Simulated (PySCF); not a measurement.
The dipole of 2,2-chlorofluoropropane (`CC(C)(F)Cl`) from its density and from atomic charges.

Coordinates (PBE0-D3(BJ)/def2-SVP, Å) and charges (e) from the PBE0/pcSseg-1 density (PySCF):

```json
{"atom": "C1", "x": "-0.050", "y": "1.272", "z": "-0.286", "Mulliken": "-0.2013", "IAO": "-0.4299", "Hirshfeld": "-0.1311", "ESP-fitted": "-0.6022"}
{"atom": "C2", "x": "0.373", "y": "-0.019", "z": "0.371", "Mulliken": "-0.0163", "IAO": "+0.3449", "Hirshfeld": "+0.1431", "ESP-fitted": "+0.4064"}
{"atom": "C3", "x": "-0.290", "y": "-1.261", "z": "-0.173", "Mulliken": "-0.2011", "IAO": "-0.4298", "Hirshfeld": "-0.1311", "ESP-fitted": "-0.5893"}
{"atom": "F4", "x": "1.723", "y": "-0.153", "z": "0.232", "Mulliken": "-0.2832", "IAO": "-0.2986", "Hirshfeld": "-0.0960", "ESP-fitted": "-0.1856"}
{"atom": "Cl5", "x": "0.031", "y": "0.093", "z": "2.145", "Mulliken": "-0.1142", "IAO": "-0.1333", "Hirshfeld": "-0.0806", "ESP-fitted": "-0.1664"}
{"atom": "H6", "x": "0.494", "y": "2.112", "z": "0.166", "Mulliken": "+0.1454", "IAO": "+0.1637", "Hirshfeld": "+0.0471", "ESP-fitted": "+0.1842"}
{"atom": "H7", "x": "-1.128", "y": "1.437", "z": "-0.163", "Mulliken": "+0.1310", "IAO": "+0.1571", "Hirshfeld": "+0.0499", "ESP-fitted": "+0.1892"}
{"atom": "H8", "x": "0.190", "y": "1.227", "z": "-1.359", "Mulliken": "+0.1318", "IAO": "+0.1526", "Hirshfeld": "+0.0508", "ESP-fitted": "+0.2002"}
{"atom": "H9", "x": "0.093", "y": "-2.145", "z": "0.354", "Mulliken": "+0.1455", "IAO": "+0.1637", "Hirshfeld": "+0.0472", "ESP-fitted": "+0.1805"}
{"atom": "H10", "x": "-1.379", "y": "-1.209", "z": "-0.043", "Mulliken": "+0.1309", "IAO": "+0.1571", "Hirshfeld": "+0.0498", "ESP-fitted": "+0.1854"}
{"atom": "H11", "x": "-0.058", "y": "-1.354", "z": "-1.244", "Mulliken": "+0.1317", "IAO": "+0.1526", "Hirshfeld": "+0.0507", "ESP-fitted": "+0.1977"}
```

Question: Compute μ = Σ q r for each scheme (1 e·Å = 4.803 D) and compare with the dipole of the full density.

Answer: The full density gives (-1.48, 0.05, -2.02) D, 2.50 D in size; dipole vectors point from the negative to the positive end.

```
    scheme     μx    μy     μz  size (D)  share of the full size (%)  angle to the full dipole (°)
  Mulliken  -3.14  0.19  -2.49      4.02                         160                            15
       IAO  -2.50  0.16  -1.80      3.09                         123                            18
 Hirshfeld  -0.77  0.03  -0.96      1.23                          49                             2
ESP-fitted  -1.47  0.05  -2.10      2.57                         103                             1
```

Question: Which set comes closest?

Answer: Length of the difference vector: ESP-fitted 0.09 D, IAO 1.05 D, Hirshfeld 1.27 D, Mulliken 1.74 D. Closest: ESP-fitted. The schemes that divide the density aren't constrained to reproduce the dipole.

Question: What is left for the Hirshfeld atoms' own dipoles?

Answer: The shares of the density sum to the whole, so what Σ q r misses lies in dipoles about the nuclei. The atomic dipoles sum to (-1.48, 0.05, -2.02) − (-0.77, 0.03, -0.96) = (-0.71, 0.02, -1.06) D, 1.27 D in size.

Question: With the origin at the mean of the coordinates, (0.000, 0.000, 0.000) Å, which are the largest single terms, by size, of the Hirshfeld dipole along the direction of the full one?

Answer: Cl5 +0.68, F4 +0.56, C2 -0.36, H11 +0.25, H8 +0.25 D; all 11 atoms together +1.23 D. The single terms depend on the origin, their sum doesn't.

Question: Give the size of the full dipole in other units.

Answer: 2.50 D = 0.985 au = 0.521 e·Å = 8.35 × 10⁻³⁰ C·m.

Isolated species at its PBE0-D3(BJ)/def2-SVP geometry, gas phase.

The PBE0/pcSseg-1 NMR shielding run behind this (11 atoms in its input) needed 9.3 s on one thread (processor not recorded).
